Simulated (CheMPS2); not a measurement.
# CH2ClF (chlorofluoromethane): DMRG/ANO-RCC-MB, part 2 of 2

CheMPS2 1.8.12. The steps go on from the part before.

### 3 The doublet cation: a single-point energy at DMRG/ANO-RCC-MB

Input file prepare.py:

```python
import numpy as np
from pyscf import ao2mo, cc, dft, gto, lo, mcscf, mp, scf
from pyscf.tools import fcidump

geom = """
F     -0.970450     0.560520     0.766500
C      0.083560     0.089320     0.058070
Cl    -0.422970    -1.232890    -0.998060
H      0.832130    -0.302600     0.745580
H      0.477720     0.885670    -0.572080
"""
mol = gto.M(
    atom=geom,
    basis="ano-rcc-mb",
    charge=1,
    spin=1,
    verbose=4,
)
print("nao                           : %d" % (mol.nao))
mf = scf.ROHF(mol)
mf.conv_tol = 1e-10
mf.max_cycle = 200
mf.kernel()
if not mf.converged:
    mf = mf.newton().run(mf.mo_coeff, mf.mo_occ)
print(f"E(HF)                         : {mf.e_tot:.10f}")
# single-reference ladder for comparison
ref = scf.UHF(mol).run(mf.make_rdm1(), conv_tol=1e-10)
pt = mp.MP2(ref, frozen=7).run()
mycc = cc.CCSD(ref, frozen=7)
mycc.max_cycle = 150
mycc.kernel()
print("MP2 total energy              : %.10f" % (pt.e_tot))
if mycc.converged:
    print(f"E(CCSD)                       : {mycc.e_tot:.10f}")
    print("CCSD(T) total energy          : %.10f" % (mycc.e_tot + mycc.ccsd_t()))
# a few density functionals on the same geometry and basis
ks = dft.UKS(mol, xc="pbe0").set(conv_tol=1e-9, verbose=3).run(mf.make_rdm1())
if ks.converged:
    print(f"E(PBE0)                       : {ks.e_tot:.8f}")
ks = dft.UKS(mol, xc="hse06").set(conv_tol=1e-9, verbose=3).run(mf.make_rdm1())
if ks.converged:
    print("E(HSE06)                      : %.8f" % (ks.e_tot))
ks = dft.UKS(mol, xc="wb97x").set(conv_tol=1e-9, verbose=3).run(mf.make_rdm1())
if ks.converged:
    print(f"E(wB97X)                      : {ks.e_tot:.8f}")
# localise doubly occupied and virtual orbitals apart
mo = mf.mo_coeff.copy()
for a, b in ((7, 16), (17, 21)):
    if b - a > 1:
        mo[:, a:b] = lo.PM(mol, mo[:, a:b]).kernel()
mf.mo_coeff = mo
# write the integrals of the correlated orbitals
cas = mcscf.CASCI(mf, 14, 19)
h1, ecore = cas.get_h1eff()
fcidump.from_integrals("FCIDUMP", h1, cas.get_h2eff(), 14, 19, nuc=ecore, ms=1)
# exact diagonalisation in the same space
ci = mcscf.CASCI(mf, 14, (10, 9))
ci.fix_spin_(ss=0.75)
ci.fcisolver.conv_tol = 1e-10
ci.fcisolver.max_cycle = 200
ci.kernel()
print(f"FCI energy                    : {ci.e_tot:.10f}")
```

Input file chemps2.input:

```
FCIDUMP = FCIDUMP
GROUP = 0
MULTIPLICITY = 2
NELECTRONS = 19
IRREP = 0
EXCITATION = 0
SWEEP_STATES = 50, 75, 100, 100
SWEEP_ENERGY_CONV = 1e-04, 1e-04, 1e-04, 1e-06
SWEEP_MAX_SWEEPS = 3, 3, 2, 6
SWEEP_NOISE_PREFAC = 0.05, 0.05, 0.005, 0.0
SWEEP_DVDSON_RTOL = 3e-04, 3e-04, 3e-04, 3e-05
NOCC = 0
NACT = 14
NVIR = 0
MOLCAS_FIEDLER = TRUE
PRINT_CORR = TRUE
TMP_FOLDER = .
```

Started as:

```bash
$ python prepare.py && chemps2 --file=chemps2.input
```

Output:

```text
$ python prepare.py

[INPUT] verbose = 4
[INPUT] num. atoms = 5
[INPUT] num. electrons = 33
[INPUT] charge = 1
[INPUT] spin (= nelec alpha-beta = 2S) = 1
[INPUT] symmetry False subgroup None
[INPUT] Mole.unit = angstrom
[INPUT] Symbol           X                Y                Z      unit          X                Y                Z       unit  Magmom
[INPUT]  1 F     -0.970450000000   0.560520000000   0.766500000000 AA   -1.833884717584   1.059229287341   1.448475074479 Bohr   0.0
[INPUT]  2 C      0.083560000000   0.089320000000   0.058070000000 AA    0.157905514969   0.168790337446   0.109736396053 Bohr   0.0
[INPUT]  3 Cl    -0.422970000000  -1.232890000000  -0.998060000000 AA   -0.799297458907  -2.329824441715  -1.886060055883 Bohr   0.0
[INPUT]  4 H      0.832130000000  -0.302600000000   0.745580000000 AA    1.572497800034  -0.571831125293   1.408942003953 Bohr   0.0
[INPUT]  5 H      0.477720000000   0.885670000000  -0.572080000000 AA    0.902759964227   1.673673736744  -1.081074521341 Bohr   0.0

nuclear repulsion = 101.66988924349
number of shells = 8
number of NR pGTOs = 151
number of NR cGTOs = 21
basis = ano-rcc-mb
ecp = {}
CPU time:         0.51
nao                           : 21

******** <class 'pyscf.scf.rohf.ROHF'> ********
method = ROHF
initial guess = minao
damping factor = 0
level_shift factor = 0
DIIS = <class 'pyscf.scf.diis.CDIIS'>
diis_start_cycle = 1
diis_space = 8
diis_damp = 0
SCF conv_tol = 1e-10
SCF conv_tol_grad = None
SCF max_cycles = 200
direct_scf = True
direct_scf_tol = 1e-13
chkfile to save SCF result = tmpdy5e0_8k
max_memory 1800 MB (current use 123 MB)
num. doubly occ = 16  num. singly occ = 1
Set gradient conv threshold to 1e-05
init E= -597.884027959429
[... the frontier-level lines of each cycle are left out ...]
cycle= 1 E= -596.761661922997  delta_E= 1.12  |g|= 0.603  |ddm|= 1.97
cycle= 2 E= -596.922551682004  delta_E= -0.161  |g|= 0.323  |ddm|= 1.06
cycle= 3 E= -596.962550871761  delta_E= -0.04  |g|= 0.0733  |ddm|= 0.322
cycle= 4 E= -596.972732021366  delta_E= -0.0102  |g|= 0.0238  |ddm|= 0.307
cycle= 5 E= -596.973241588542  delta_E= -0.00051  |g|= 0.00509  |ddm|= 0.0662
cycle= 6 E= -596.973253628946  delta_E= -1.2e-05  |g|= 0.00175  |ddm|= 0.0112
cycle= 7 E= -596.973258120607  delta_E= -4.49e-06  |g|= 0.000381  |ddm|= 0.00846
cycle= 8 E= -596.973258416777  delta_E= -2.96e-07  |g|= 0.000117  |ddm|= 0.00217
cycle= 9 E= -596.97325844459  delta_E= -2.78e-08  |g|= 2.97e-05  |ddm|= 0.000489
cycle= 10 E= -596.973258445449  delta_E= -8.59e-10  |g|= 4.11e-06  |ddm|= 9.19e-05
cycle= 11 E= -596.973258445468  delta_E= -1.91e-11  |g|= 8.13e-07  |ddm|= 1.34e-05
Extra cycle  E= -596.973258445469  delta_E= -1.59e-12  |g|= 3.44e-07  |ddm|= 2.07e-06
converged SCF energy = -596.973258445469
E(HF)                         : -596.9732584455

******** <class 'pyscf.scf.uhf.UHF'> ********
method = UHF
initial guess = minao
damping factor = 0
level_shift factor = 0
DIIS = <class 'pyscf.scf.diis.CDIIS'>
diis_start_cycle = 1
diis_space = 8
diis_damp = 0
SCF conv_tol = 1e-10
SCF conv_tol_grad = None
SCF max_cycles = 50
direct_scf = True
direct_scf_tol = 1e-13
chkfile to save SCF result = tmp6qarvfpu
max_memory 1800 MB (current use 127 MB)
number electrons alpha = 17  beta = 16
Set gradient conv threshold to 1e-05
init E= -596.973258445469
cycle= 1 E= -596.973620564705  delta_E= -0.000362  |g|= 0.00847  |ddm|= 0.0315
cycle= 2 E= -596.973726522457  delta_E= -0.000106  |g|= 0.00505  |ddm|= 0.0175
cycle= 3 E= -596.973797590399  delta_E= -7.11e-05  |g|= 0.00169  |ddm|= 0.0241
cycle= 4 E= -596.973807719618  delta_E= -1.01e-05  |g|= 0.000212  |ddm|= 0.013
cycle= 5 E= -596.973807822769  delta_E= -1.03e-07  |g|= 8.91e-05  |ddm|= 0.000776
cycle= 6 E= -596.973807844296  delta_E= -2.15e-08  |g|= 2.67e-05  |ddm|= 0.000444
cycle= 7 E= -596.973807846074  delta_E= -1.78e-09  |g|= 7.61e-06  |ddm|= 0.000127
cycle= 8 E= -596.973807846198  delta_E= -1.24e-10  |g|= 3.07e-06  |ddm|= 2.96e-05
cycle= 9 E= -596.973807846219  delta_E= -2.02e-11  |g|= 1.25e-06  |ddm|= 1.24e-05
Extra cycle  E= -596.973807846221  delta_E= -2.27e-12  |g|= 7.8e-07  |ddm|= 3.04e-06
converged SCF energy = -596.973807846221  <S^2> = 0.75285676  2S+1 = 2.0028547

******** <class 'pyscf.mp.ump2.UMP2'> ********
nocc = (np.int64(10), np.int64(9)), nmo = (14, 14)
frozen orbitals 7
max_memory 1800 MB (current use 129 MB)
E(UMP2) = -597.046824463982  E_corr = -0.0730166177607549
E(SCS-UMP2) = -597.05266012319  E_corr = -0.0788522769686728
E_corr(same-spin) = -0.0101165357818073
E_corr(oppo-spin) = -0.0629000819789475

******** <class 'pyscf.cc.uccsd.UCCSD'> ********
CC2 = 0
CCSD nocc = (np.int64(10), np.int64(9)), nmo = (14, 14)
frozen orbitals 7
max_cycle = 150
direct = 0
conv_tol = 1e-07
conv_tol_normt = 1e-06
diis_space = 6
diis_start_cycle = 0
diis_start_energy_diff = 1e+09
max_memory 1800 MB (current use 130 MB)
Init t2, MP2 energy = -0.0730166206937211
Init E_corr(UCCSD) = -0.0730166206943555
cycle = 1  E_corr(UCCSD) = -0.0870709458967784  dE = -0.0140543252  norm(t1,t2) = 0.0636476
cycle = 2  E_corr(UCCSD) = -0.0926695358997479  dE = -0.00559859  norm(t1,t2) = 0.0288209
cycle = 3  E_corr(UCCSD) = -0.0959483822031057  dE = -0.0032788463  norm(t1,t2) = 0.0195377
cycle = 4  E_corr(UCCSD) = -0.097023506969482  dE = -0.00107512477  norm(t1,t2) = 0.0111465
cycle = 5  E_corr(UCCSD) = -0.0969874518519161  dE = 3.60551176e-05  norm(t1,t2) = 0.00820503
cycle = 6  E_corr(UCCSD) = -0.0971240027861408  dE = -0.000136550934  norm(t1,t2) = 0.0028934
[... 9 lines left out ...]
UCCSD converged
[... 1 line left out ...]
MP2 total energy              : -597.0468244640
[... 2 lines left out ...]
CCSD(T) total energy          : -597.0732383692
[... 9 lines left out ...]
converged SCF energy = -598.069733309094  <S^2> = 0.75071075  2S+1 = 2.0007106
[... 10 lines left out ...]
converged SCF energy = -598.101496433813  <S^2> = 0.75070223  2S+1 = 2.0007021
[... 10 lines left out ...]
converged SCF energy = -598.321689747608  <S^2> = 0.75073598  2S+1 = 2.0007358
[... 62 lines left out ...]
sorting_mo_energy = False
[... 15 lines left out ...]
CASCI converged
[... 1 line left out ...]
FCI energy                    : -597.0740521839
[... 64 lines left out ...]
***     Minimum energy           = -596.982005570878
***     Maximum discarded weight = 0
[... 28 lines left out ...]
***     Minimum energy           = -597.068386071801
***     Maximum discarded weight = 9.44655819103787e-06
[... 6 lines left out ...]
***     Minimum energy           = -597.072952547749
***     Maximum discarded weight = 7.92520657093682e-05
[... 5 lines left out ...]
***     Minimum energy           = -597.073218292629
***     Maximum discarded weight = 8.58753131150853e-05
[... 6 lines left out ...]
***     Minimum energy           = -597.073352033759
***     Maximum discarded weight = 8.9301778779805e-05
[... 5 lines left out ...]
***     Minimum energy           = -597.073356521156
***     Maximum discarded weight = 9.12085782676768e-05
[... 7 lines left out ...]
***     Maximum discarded weight during the last sweep     = 9.12085782676768e-05
[... 5 lines left out ...]
***     Minimum energy           = -597.073573702062
***     Maximum discarded weight = 2.16695901857285e-05
[... 5 lines left out ...]
***     Minimum energy           = -597.073708902134
***     Maximum discarded weight = 4.51492092014043e-05
[... 6 lines left out ...]
***     Minimum energy           = -597.073733551805
***     Maximum discarded weight = 4.88400767552594e-05
[... 5 lines left out ...]
***     Minimum energy           = -597.073739633846
***     Maximum discarded weight = 4.78396230538065e-05
[... 7 lines left out ...]
***     Maximum discarded weight during the last sweep     = 4.78396230538065e-05
[... 5 lines left out ...]
***     Minimum energy           = -597.073813178057
***     Maximum discarded weight = 1.65528561516064e-05
[... 5 lines left out ...]
***     Minimum energy           = -597.073888125692
***     Maximum discarded weight = 2.62869198281703e-05
[... 6 lines left out ...]
***     Minimum energy           = -597.073912533901
***     Maximum discarded weight = 2.82092492413105e-05
[... 5 lines left out ...]
***     Minimum energy           = -597.073917256433
***     Maximum discarded weight = 2.83049739226963e-05
[... 7 lines left out ...]
***     Maximum discarded weight during the last sweep     = 2.83049739226963e-05
[... 5 lines left out ...]
***     Minimum energy           = -597.073918549575
***     Maximum discarded weight = 2.96762583796353e-05
[... 5 lines left out ...]
***     Minimum energy           = -597.073918460096
***     Maximum discarded weight = 2.95716510650754e-05
[... 6 lines left out ...]
***     Minimum energy           = -597.073918578754
***     Maximum discarded weight = 2.95321987901091e-05
[... 5 lines left out ...]
***     Minimum energy           = -597.073918602651
***     Maximum discarded weight = 2.95327004408253e-05
[... 6 lines left out ...]
***     Minimum energy encountered during the last sweep   = -597.073918602651
***     Maximum discarded weight during the last sweep     = 2.95327004408253e-05
******************************************************************
********************************************
***  2-RDM and Correlations calculation  ***
********************************************
   N(N-1)                     = 342
   Double trace of DMRG 2-RDM = 342.000000000001
   Econst + 0.5 * trace(2DM-A * Ham) = -597.073840801535
   NOON of irrep A = [ 1.99929727681666 , 1.99903232843023 , 1.99794064789822 , 1.993010873008 , 1.99106104678595 , 1.98238164651047 , 1.9700112837907 , 1.96496889460749 , 1.96262814087662 , 1.01373677488865 , 0.0479754829324743 , 0.0372646266545605 , 0.02146616203999 , 0.019224814760024 ].
   Single-orbital entropies (Hamiltonian index order is used!) = [ 0.0283377793797815 , 0.0313647419372752 , 0.133449627209674 , 0.111178357339429 , 0.0664306866531231 , 0.125495822395585 , 0.133604923315746 , 0.139683381195193 , 0.0186443186083012 , 0.828362350826318 , 0.204040702065172 , 0.1536235435669 , 0.0844184512845527 , 0.0843846415956247 ].
   Idistance(0) = 1.1505672900416
   Idistance(1) = 3.96360906656349
   Idistance(2) = 24.8923495273316
***************************************************
***  Timing information 2-RDM and Correlations  ***
***************************************************
***     Elapsed wall time        = 0.429698 seconds
***************************************************
--------------------------------------------------------
Spin correlation function = 4 * ( < S_i^z S_j^z > - < S_i^z > * < S_j^z > )
Hamiltonian index order is used!

   Columns 1 to 8

    0.003140   -0.000029   -0.000200    0.000036    0.000039   -0.001238   -0.000198   -0.000200
   -0.000029    0.003631   -0.000174    0.000009   -0.000010   -0.000085   -0.000176   -0.001118
   -0.000200   -0.000174    0.015406   -0.000149   -0.000131   -0.000926   -0.000953   -0.001405
[... 10 lines of this table left out ...]
    0.000028    0.000034   -0.002070   -0.000796   -0.000102    0.000148    0.000144    0.000330

   Columns 9 to 14

   -0.000007   -0.000014    0.000005   -0.001394    0.000028    0.000028
    0.000010   -0.000165   -0.002075    0.000021    0.000033    0.000034
   -0.000042   -0.000363    0.000163   -0.000174    0.000141   -0.002070
[... 10 lines of this table left out ...]
   -0.000049    0.000146   -0.001279   -0.000967   -0.000926    0.006164

--------------------------------------------------------
Spin-flip correlation function = < S_i^+ S_j^- > + < S_i^- S_j^+ >
Hamiltonian index order is used!

   Columns 1 to 8

    0.003140   -0.000029   -0.000200    0.000036    0.000039   -0.001238   -0.000198   -0.000200
   -0.000029    0.003631   -0.000174    0.000009   -0.000010   -0.000085   -0.000176   -0.001118
   -0.000200   -0.000174    0.015406   -0.000149   -0.000131   -0.000926   -0.000953   -0.001405
[... 10 lines of this table left out ...]
    0.000028    0.000034   -0.002070   -0.000796   -0.000102    0.000148    0.000144    0.000330

   Columns 9 to 14

   -0.000007   -0.000014    0.000005   -0.001394    0.000028    0.000028
    0.000010   -0.000165   -0.002075    0.000021    0.000033    0.000034
   -0.000042   -0.000363    0.000163   -0.000174    0.000141   -0.002070
[... 10 lines of this table left out ...]
   -0.000049    0.000146   -0.001279   -0.000967   -0.000926    0.006164

--------------------------------------------------------
Density correlation function = < n_i n_j > - < n_i > * < n_j >
Hamiltonian index order is used!

   Columns 1 to 8

    0.005456    0.000050    0.000306    0.000210    0.000606    0.001159    0.000305    0.000260
    0.000050    0.005888    0.000721    0.000441   -0.000026    0.000142    0.000722    0.001021
    0.000306    0.000721    0.043801    0.000206    0.000382    0.001094    0.002230    0.004551
[... 10 lines of this table left out ...]
   -0.000389   -0.000395   -0.031041   -0.001113   -0.000406   -0.001697   -0.002077   -0.002046

   Columns 9 to 14

    0.000002   -0.000193   -0.001086   -0.006300   -0.000386   -0.000389
    0.000069   -0.001433   -0.006465   -0.000337   -0.000397   -0.000395
    0.000231   -0.009112   -0.008315   -0.002976   -0.002076   -0.031041
[... 10 lines of this table left out ...]
   -0.000118   -0.000304    0.002067    0.001811    0.001211    0.034497

--------------------------------------------------------
Singlet diradical correlation function = < d_i,up d_j,down > + < d_i,down d_j,up > - < d_i,up > * < d_j,down > - < d_i,down > * < d_j,up >
Hamiltonian index order is used!

   Columns 1 to 8

   -0.000005    0.000040    0.000243    0.000097    0.000272    0.001243    0.000243    0.000235
    0.000040   -0.000007    0.000422    0.000197   -0.000001    0.000119    0.000423    0.001111
    0.000243    0.000422   -0.000119    0.000205    0.000258    0.001002    0.001584    0.002972
[... 10 lines of this table left out ...]
    0.000158    0.000157    0.003115    0.000820    0.000218    0.000632    0.000689    0.000645

   Columns 9 to 14

    0.000006   -0.000099    0.000475    0.001541    0.000157    0.000158
    0.000030   -0.000563    0.002160    0.000147    0.000158    0.000157
    0.000133   -0.004542    0.002973    0.000977    0.000690    0.003115
[... 10 lines of this table left out ...]
    0.000072   -0.000421    0.001637    0.001362    0.001061   -0.000019

--------------------------------------------------------
Two-orbital mutual information = 0.5 * ( s1(i) + s1(j) - s2(i,j) ) * ( 1 - delta(i,j) )
Hamiltonian index order is used!

   Columns 1 to 8

    0           0.000045    0.000286    0.000349    0.000866    0.005376    0.000285    0.000290
    0.000045    0           0.000727    0.000273    0.000290    0.000107    0.000704    0.004363
    0.000286    0.000727    0           0.003096    0.000331    0.001525    0.004784    0.006174
[... 10 lines of this table left out ...]
    0.000388    0.000384    0.046145    0.001504    0.000301    0.001761    0.002036    0.001981

   Columns 9 to 14

    0.000033    0.000071    0.001047    0.009429    0.000386    0.000388
    0.000203    0.001251    0.010259    0.000215    0.000385    0.000384
    0.000212    0.023858    0.008676    0.002206    0.002048    0.046145
[... 10 lines of this table left out ...]
    0.000101    0.001319    0.002884    0.002560    0.002322    0

--------------------------------------------------------
```

It took 2.5 min on 1 thread of Arm Neoverse V2, shared host; peak memory 0.57 GiB.

### 4 What came out

What follows sums up all 2 parts.

At DMRG/ANO-RCC-MB, 7 core orbitals frozen:

| quantity | value |
| --- | --- |
| run 1, DMRG/ANO-RCC-MB: total energy | -597.52397 Eh |
| run 1, DMRG/ANO-RCC-MB: T1 diagnostic of the CCSD step | 0.007 |
| doublet cation: total energy | -597.07392 Eh |
| vertical ionisation energy (to the doublet cation) | 12.247 eV |

In words: Removing an electron at fixed nuclei costs 12.25 eV (282 kcal/mol). In a minimal basis such a difference can be off by several eV, whatever the method. The basis (run 1, DMRG/ANO-RCC-MB) was made for a relativistic Hamiltonian, but the run is non-relativistic. The basis (doublet cation) was made for a relativistic Hamiltonian, but the run is non-relativistic.
